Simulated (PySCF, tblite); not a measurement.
# C₂H₃N₃: protonation, NMR shifts, part 4 of 4

tblite 0.8.0 and PySCF 2.14.0. Atoms count from 0. Earlier steps stand in the parts before.

## 30. Protonation: wB97X-D3(BJ)/def2-TZVP

This step combines the energies above: geometries from PBE0-D3(BJ)/def2-SVP, zero-point and thermal terms from PBE0-D3(BJ)/def2-SVP.

Job settings and geometry (Å):

```
{"job": {"kind": "pa", "geom": {"xc": "PBE0", "basis": "def2-SVP", "d3": "d3bj", "grid": 1}, "hess": 1, "level": {"xc": "wB97X", "basis": "def2-TZVP", "d3": "d3bj", "solvents": ["water", "1,4-dioxane"]}}, "charge": 0, "multiplicity": 1}
C     -0.767552    -0.592220     0.258566
C     -0.664103     0.733878    -0.199452
N      0.621645     1.006049    -0.397207
N      1.220676    -0.113750    -0.067101
N      0.456922    -1.103522     0.331293
H     -1.642218    -1.179519     0.528939
H     -1.434952     1.477364    -0.389260
H      2.228433    -0.209451    -0.116244
```

Output (the driver's rows laid out field by field):

```text
protonation site by site, wB97X-D3(BJ)/def2-TZVP // PBE0-D3(BJ)/def2-SVP

row 1
  formula                 C2H4N3
  charge                  1
  multiplicity            1
  smiles                  c1c[nH+][nH]n1
  kept                    yes
  pieces                  1
  point_group             Cs
  atom                    2
  element                 N
  electronic              865.55
  enthalpy                838.44
  free_energy             808.57
  solution                water 1069.46, 1,4-dioxane 952.15
  share_gas               1.0
  share_solution          water 1.0, 1,4-dioxane 1.0

row 2
  formula                 C2H4N3
  charge                  1
  multiplicity            1
  smiles                  C1=N[NH+]=NC1
  kept                    yes
  pieces                  1
  point_group             Cs
  atom                    0
  element                 C
  electronic              745.61
  enthalpy                725.2
  free_energy             696.11
  solution                water 950.03, 1,4-dioxane 837.45
  share_gas               1.985e-20
  share_solution          water 1.193e-21, 1,4-dioxane 8.043e-21

row 3
  formula                 C2H4N3
  charge                  1
  multiplicity            1
  smiles                  C1=N[NH2+]N=C1
  kept                    yes
  pieces                  1
  point_group             C2v
  atom                    3
  element                 N
  electronic              749.7
  enthalpy                724.87
  free_energy             693.78
  solution                water 961.31, 1,4-dioxane 841.05
  share_gas               7.756e-21
  share_solution          water 1.13e-19, 1,4-dioxane 3.437e-20
```

Wall time 7.8 min (1 thread of Arm Neoverse V2, shared host); peak memory 0.7 GiB.

Energy given off on adding a proton (kJ/mol, gas phase, 298 K for the thermal columns):

| site | product | electronic | enthalpy | free energy |
| --- | --- | --- | --- | --- |
| N2 | c1c[nH+][nH]n1 | 865.5 | 838.4 | 808.6 |
| C0 | C1=N[NH+]=NC1 | 745.6 | 725.2 | 696.1 |
| N3 | C1=N[NH2+]N=C1 | 749.7 | 724.9 | 693.8 |

Free energies in a continuum (kJ/mol, same sign; the bare proton is left unsolvated, so these are no solution acidities or basicities): 1,4-dioxane: N2 952.1, C0 837.5, N3 841.0; water: N2 1069.5, C0 950.0, N3 961.3.

## 31. NMR shifts: GIAO PBE0/pcSseg-1

Job settings and geometry (Å):

```
{"job": {"kind": "nmr", "xc": "PBE0", "basis": "pcSseg-1", "pop": false}, "charge": 0, "multiplicity": 1}
C     -0.767552    -0.592220     0.258566
C     -0.664103     0.733878    -0.199452
N      0.621645     1.006049    -0.397207
N      1.220676    -0.113750    -0.067101
N      0.456922    -1.103522     0.331293
H     -1.642218    -1.179519     0.528939
H     -1.434952     1.477364    -0.389260
H      2.228433    -0.209451    -0.116244
```

Method: GIAO PBE0/pcSseg-1 NMR shielding, non-relativistic, gas phase.

Output:

```text
coarse grid: 7224 points
cycle   1  E = -241.8741168081  dE =  1.060e+00  |g| = 3.890e-01  |ddm| = 2.709e+00
cycle   2  E = -241.8298961347  dE =  4.422e-02  |g| = 6.198e-01  |ddm| = 7.421e-01
cycle   3  E = -241.9079443168  dE = -7.805e-02  |g| = 6.606e-02  |ddm| = 4.290e-01
cycle   4  E = -241.9085211129  dE = -5.768e-04  |g| = 4.293e-02  |ddm| = 7.639e-02
cycle   5  E = -241.9089144984  dE = -3.934e-04  |g| = 7.968e-03  |ddm| = 3.101e-02
cycle   6  E = -241.9089265211  dE = -1.202e-05  |g| = 1.955e-03  |ddm| = 6.595e-03
cycle   7  E = -241.9089274280  dE = -9.069e-07  |g| = 3.256e-04  |ddm| = 1.708e-03
final grid: 71512 points
cycle   8  E = -241.9334412435  dE = -1.918e-05  |g| = 5.527e-03  |ddm| = 2.070e-02
cycle   9  E = -241.9334401078  dE =  1.136e-06  |g| = 6.111e-03  |ddm| = 9.816e-03
cycle  10  E = -241.9334479664  dE = -7.859e-06  |g| = 1.388e-03  |ddm| = 5.050e-03
cycle  11  E = -241.9334484258  dE = -4.594e-07  |g| = 2.231e-04  |ddm| = 1.177e-03
cycle  12  E = -241.9334484358  dE = -1.007e-08  |g| = 4.408e-05  |ddm| = 1.398e-04
cycle  13  E = -241.9334484360  dE = -1.594e-10  |g| = 3.596e-05  |ddm| = 4.992e-05
cycle  14  E = -241.9334484363  dE = -2.655e-10  |g| = 6.394e-06  |ddm| = 2.660e-05
converged SCF energy = -241.9334484363

GIAO shielding tensors (ppm)
atom      isotropic    diamagn.    paramagn.     s11        s22        s33       span
  0 C       46.694     251.125    -204.430    -39.424     44.840    134.668    174.092
  1 C       46.682     251.137    -204.455    -39.453     44.838    134.660    174.113
  2 N      -93.311     323.623    -416.934   -338.905   -138.954    197.926    536.830
  3 N        2.399     323.573    -321.174   -122.863     43.305     86.757    209.619
  4 N      -93.263     323.611    -416.873   -338.810   -138.924    197.946    536.756
  5 H       23.618      29.416      -5.798     21.696     23.976     25.182      3.486
  6 H       23.617      29.410      -5.793     21.697     23.973     25.181      3.485
  7 H       20.720      31.230     -10.510     14.835     23.224     24.101      9.266
```

It took 4.7 s on 1 thread of Arm Neoverse V2, shared host; peak memory 0.49 GiB.

Shifts follow as δ = σ(reference) − σ, with reference shieldings (ppm) from runs at the same level and on the same kind of geometry: 1H TMS 31.27, 13C TMS 184.4, 15N NH3 265.7. The references are single molecules in the gas phase, so shifts against H2O, NH3, PH3, H3PO4 or CFCl3 are not on the usual liquid scales and can be off by tens of ppm. Atoms listed in one row are averaged.

| atoms | environment | σ (ppm) | δ (ppm) | δ scaled to CDCl3 |
| --- | --- | --- | --- | --- |
| C0, C1 | aromatic CH next to a ring nitrogen | 46.7 | 137.7 | 133.2 |
| H7 | hydrogen on a pyrrole-type ring nitrogen | 20.72 | 10.55 | – |
| H5, H6 | hydrogen on an aromatic CH next to a ring nitrogen | 23.62 | 7.65 | 7.47 |
| N2, N4 | pyridine-type nitrogen of an azole | -93.3 | 359.0 | – |
| N3 | pyrrole-type ring nitrogen | 2.4 | 263.3 | – |

The scaled column applies a straight-line fit of computed shieldings to shifts measured in CDCl3 (root-mean-square error 0.21 ppm for H, 2.0 ppm for C).

Ring of atoms C0, C1, N2, N3, N4: NICS(0) -14.9, NICS(1) -14.0, NICS(1)zz -36.7 ppm (means of both faces).

## 32. NMR shifts (C2H4N3+, c1c[nH+][nH]n1): GIAO PBE0/pcSseg-1

Job settings and geometry (Å):

```
{"job": {"kind": "nmr", "xc": "PBE0", "basis": "pcSseg-1", "pop": false}, "charge": 1, "multiplicity": 1}
C     -0.763261    -0.576358     0.240973
C     -0.702495     0.747982    -0.196487
N      0.596567     0.985025    -0.393358
N      1.257974    -0.126791    -0.092806
N      0.475029    -1.072182     0.288303
H     -1.629922    -1.174746     0.516414
H     -1.467966     1.502291    -0.373910
H      2.273992    -0.219793    -0.155388
H      1.066698     1.833303    -0.714152
```

With the program's defaults for keys left out, this is: GIAO PBE0/pcSseg-1 NMR shielding, non-relativistic, gas phase.

Output:

```text
coarse grid: 7840 points
cycle   1  E = -242.1611142846  dE =  1.483e+00  |g| = 5.363e-01  |ddm| = 2.763e+00
cycle   2  E = -242.0166783236  dE =  1.444e-01  |g| = 1.007e+00  |ddm| = 1.229e+00
cycle   3  E = -242.2339510138  dE = -2.173e-01  |g| = 6.131e-02  |ddm| = 7.220e-01
cycle   4  E = -242.2344109693  dE = -4.600e-04  |g| = 4.106e-02  |ddm| = 7.010e-02
cycle   5  E = -242.2347218293  dE = -3.109e-04  |g| = 1.388e-02  |ddm| = 3.358e-02
cycle   6  E = -242.2347601185  dE = -3.829e-05  |g| = 4.667e-03  |ddm| = 1.214e-02
cycle   7  E = -242.2347651179  dE = -4.999e-06  |g| = 1.113e-03  |ddm| = 4.083e-03
final grid: 76880 points
cycle   8  E = -242.2577713889  dE = -2.078e-05  |g| = 6.079e-03  |ddm| = 2.183e-02
cycle   9  E = -242.2577683645  dE =  3.024e-06  |g| = 7.220e-03  |ddm| = 9.592e-03
cycle  10  E = -242.2577793133  dE = -1.095e-05  |g| = 1.637e-03  |ddm| = 5.567e-03
cycle  11  E = -242.2577799693  dE = -6.560e-07  |g| = 2.760e-04  |ddm| = 1.380e-03
cycle  12  E = -242.2577799835  dE = -1.415e-08  |g| = 9.013e-05  |ddm| = 1.804e-04
cycle  13  E = -242.2577799850  dE = -1.579e-09  |g| = 2.344e-05  |ddm| = 5.838e-05
cycle  14  E = -242.2577799851  dE = -1.008e-10  |g| = 7.406e-06  |ddm| = 1.698e-05
converged SCF energy = -242.2577799851

GIAO shielding tensors (ppm)
atom      isotropic    diamagn.    paramagn.     s11        s22        s33       span
  0 C       40.347     250.145    -209.798    -32.124     20.736    132.427    164.551
  1 C       47.024     251.162    -204.138    -30.344     19.389    152.028    182.372
  2 N       30.961     323.546    -292.585    -85.364     30.335    147.913    233.277
  3 N       24.020     320.662    -296.642    -79.359     45.657    105.762    185.122
  4 N     -122.796     318.028    -440.824   -444.892   -134.553    211.057    655.949
  5 H       22.310      26.953      -4.643     19.382     23.086     24.463      5.081
  6 H       22.530      27.019      -4.489     19.676     23.127     24.786      5.111
  7 H       19.709      28.591      -8.882     13.522     20.759     24.847     11.325
  8 H       19.872      28.698      -8.826     15.102     20.602     23.911      8.809
```

Run time: 5.3 s. Hardware: 1 thread of Arm Neoverse V2, shared host; peak memory 0.51 GiB.

Shifts follow as δ = σ(reference) − σ, with reference shieldings (ppm) from runs at the same level and on the same kind of geometry: 1H TMS 31.27, 13C TMS 184.4, 15N NH3 265.7. The references are single molecules in the gas phase, so shifts against H2O, NH3, PH3, H3PO4 or CFCl3 are not on the usual liquid scales and can be off by tens of ppm.

| atoms | environment | σ (ppm) | δ (ppm) |
| --- | --- | --- | --- |
| C0 | carbon bonded to C, N, H | 40.3 | 144.1 |
| C1 | carbon bonded to C, N, H | 47.0 | 137.4 |
| H7 | hydrogen on a nitrogen bonded to 2 N | 19.71 | 11.56 |
| H8 | hydrogen on a nitrogen bonded to C, N | 19.87 | 11.40 |
| H5 | hydrogen on a carbon bonded to C, N | 22.31 | 8.96 |
| H6 | hydrogen on a carbon bonded to C, N | 22.53 | 8.74 |
| N4 | nitrogen bonded to C, N | -122.8 | 388.5 |
| N3 | nitrogen bonded to 2 N, H | 24.0 | 241.7 |
| N2 | nitrogen bonded to C, N, H | 31.0 | 234.7 |

Ring of atoms C0, C1, N2, N3, N4: NICS(0) -15.4, NICS(1) -13.1, NICS(1)zz -34.3 ppm (means of both faces).

## 33. NMR shifts (C2H4N3+, C1=N[NH+]=NC1): GIAO PBE0/pcSseg-1

Job settings and geometry (Å):

```
{"job": {"kind": "nmr", "xc": "PBE0", "basis": "pcSseg-1", "pop": false}, "charge": 1, "multiplicity": 1}
C     -0.770303    -0.705524    -0.020972
C     -0.642577     0.746708    -0.267451
N      0.604092     1.087129    -0.261332
N      1.249333    -0.100499    -0.019975
N      0.583401    -1.135876     0.127771
H     -1.351802    -0.989190     0.882631
H     -1.434302     1.480715    -0.439058
H      2.279173    -0.106199     0.036311
H     -1.251068    -1.284872    -0.838945
```

Method: GIAO PBE0/pcSseg-1 NMR shielding, non-relativistic, gas phase.

Output:

```text
coarse grid: 7840 points
cycle   1  E = -242.1230188922  dE =  1.330e+00  |g| = 5.262e-01  |ddm| = 2.751e+00
cycle   2  E = -242.0619158183  dE =  6.110e-02  |g| = 7.956e-01  |ddm| = 9.129e-01
cycle   3  E = -242.1830050118  dE = -1.211e-01  |g| = 1.005e-01  |ddm| = 4.897e-01
cycle   4  E = -242.1840138306  dE = -1.009e-03  |g| = 7.144e-02  |ddm| = 1.014e-01
cycle   5  E = -242.1850130381  dE = -9.992e-04  |g| = 1.937e-02  |ddm| = 5.294e-02
cycle   6  E = -242.1850941793  dE = -8.114e-05  |g| = 2.998e-03  |ddm| = 1.543e-02
cycle   7  E = -242.1850962137  dE = -2.034e-06  |g| = 8.918e-04  |ddm| = 3.160e-03
final grid: 76880 points
cycle   8  E = -242.2091400754  dE = -2.077e-05  |g| = 5.243e-03  |ddm| = 2.100e-02
cycle   9  E = -242.2091369243  dE =  3.151e-06  |g| = 6.548e-03  |ddm| = 8.183e-03
cycle  10  E = -242.2091460470  dE = -9.123e-06  |g| = 1.519e-03  |ddm| = 4.772e-03
cycle  11  E = -242.2091465718  dE = -5.248e-07  |g| = 2.964e-04  |ddm| = 1.120e-03
cycle  12  E = -242.2091465831  dE = -1.129e-08  |g| = 1.750e-04  |ddm| = 2.666e-04
cycle  13  E = -242.2091465897  dE = -6.651e-09  |g| = 2.774e-05  |ddm| = 1.220e-04
cycle  14  E = -242.2091465898  dE = -1.389e-10  |g| = 7.728e-06  |ddm| = 2.110e-05
converged SCF energy = -242.2091465898

GIAO shielding tensors (ppm)
atom      isotropic    diamagn.    paramagn.     s11        s22        s33       span
  0 C       98.154     252.882    -154.728     69.181     94.882    130.400     61.219
  1 C      -13.136     253.151    -266.287   -128.179    -48.656    137.426    265.604
  2 N     -131.524     319.800    -451.324   -396.949   -118.797    121.173    518.122
  3 N      -80.048     324.092    -404.140   -254.218    -57.540     71.615    325.833
  4 N     -251.535     320.599    -572.134   -718.535   -247.474    211.404    929.940
  5 H       24.340      25.460      -1.120     20.665     23.252     29.102      8.437
  6 H       21.078      26.987      -5.910     18.168     20.517     24.548      6.379
  7 H       17.419      27.788     -10.370     13.844     17.328     21.084      7.241
  8 H       24.377      25.192      -0.814     20.703     23.244     29.185      8.483
```

It took 5.4 s on 1 thread of Arm Neoverse V2, shared host; peak memory 0.52 GiB.

Shifts follow as δ = σ(reference) − σ, with reference shieldings (ppm) from runs at the same level and on the same kind of geometry: 1H TMS 31.27, 13C TMS 184.4, 15N NH3 265.7. The references are single molecules in the gas phase, so shifts against H2O, NH3, PH3, H3PO4 or CFCl3 are not on the usual liquid scales and can be off by tens of ppm. Atoms listed in one row are averaged.

| atoms | environment | σ (ppm) | δ (ppm) |
| --- | --- | --- | --- |
| C1 | carbon bonded to C, N, H | -13.1 | 197.5 |
| C0 | carbon bonded to C, N, 2 H | 98.2 | 86.3 |
| H7 | hydrogen on a nitrogen bonded to 2 N | 17.42 | 13.85 |
| H6 | hydrogen on a carbon bonded to C, N | 21.08 | 10.19 |
| H5, H8 | hydrogen on a carbon bonded to C, N | 24.36 | 6.91 |
| N4 | nitrogen bonded to C, N | -251.5 | 517.2 |
| N2 | nitrogen bonded to C, N | -131.5 | 397.2 |
| N3 | nitrogen bonded to 2 N, H | -80.0 | 345.7 |

Ring of atoms C0, C1, N2, N3, N4: NICS(0) -5.5, NICS(1) -9.4, NICS(1)zz -21.8 ppm (means of both faces).

## 34. Spectra of the species

Job settings and geometry (Å):

```
{"job": {"kind": "pa", "geom": {"xc": "PBE0", "basis": "def2-SVP", "d3": "d3bj", "grid": 1}, "hess": 1, "level": {"xc": "wB97X", "basis": "def2-TZVP", "d3": "d3bj", "solvents": ["water", "1,4-dioxane"]}, "spectra": true}, "charge": 0, "multiplicity": 1}
C     -0.767552    -0.592220     0.258566
C     -0.664103     0.733878    -0.199452
N      0.621645     1.006049    -0.397207
N      1.220676    -0.113750    -0.067101
N      0.456922    -1.103522     0.331293
H     -1.642218    -1.179519     0.528939
H     -1.434952     1.477364    -0.389260
H      2.228433    -0.209451    -0.116244
```

Output:

```text
nmr c1cn[nH]n1 +0: GIAO PBE0/pcSseg-1 NMR shielding, non-relativistic, gas phase
nmr c1c[nH+][nH]n1 +1: GIAO PBE0/pcSseg-1 NMR shielding, non-relativistic, gas phase
nmr C1=N[NH+]=NC1 +1: GIAO PBE0/pcSseg-1 NMR shielding, non-relativistic, gas phase
```

Wall time 15 s (1 thread of Arm Neoverse V2, shared host); peak memory 0.52 GiB.

This step only lists the spectra that were run on the species above.

## 35. What came out

This closing draws on all 4 parts.

| quantity | value |
| --- | --- |
| strongest single infrared mode (GFN2-xTB) | 696 cm⁻¹, 64 km/mol |
| zero-point energy (GFN2-xTB) | 36.2 kcal/mol |
| point group | C2v |
| rotational constants (main isotopes) | 10.37, 9.92, 5.07 GHz |
| proton affinity (−ΔH), N2 (wB97X-D3(BJ)/def2-TZVP) | 838.4 kJ/mol |
| proton affinity (−ΔH), C0 (wB97X-D3(BJ)/def2-TZVP) | 725.2 kJ/mol |
| proton affinity (−ΔH), N3 (wB97X-D3(BJ)/def2-TZVP) | 724.9 kJ/mol |
| 13C shifts against TMS (PBE0/pcSseg-1, means over atoms taken as alike) | 137.7 ppm |
| 1H shifts against TMS (PBE0/pcSseg-1, means over atoms taken as alike) | 10.55, 7.65 ppm |
| 15N shifts against NH3 (PBE0/pcSseg-1, means over atoms taken as alike) | 359.0, 263.3 ppm |

In words: All 18 modes are real, so the xTB geometry is a minimum. The strongest single mode, at 696 cm⁻¹, moves mainly H7. Unscaled tight-binding wavenumbers are off by several per cent, some by more. Its intensities can rank the bands wrongly. Over 3 steps the energy fell by 0.025 eV; of the close pairs, C0–H5 changed most, 1.069 to 1.088 Å (PBE0/def2-SVP). At wB97X-D3(BJ)/def2-TZVP the proton affinity (−ΔH) runs from 724.9 kJ/mol (N3) to 838.4 kJ/mol (N2). At PBE0/pcSseg-1: Shielding is most anisotropic at N2, N4 (span 537 ppm, paramagnetic term -417 ppm). NICS(1)zz of -37 ppm above the planar ring from C0 marks a diatropic (aromatic) ring current.
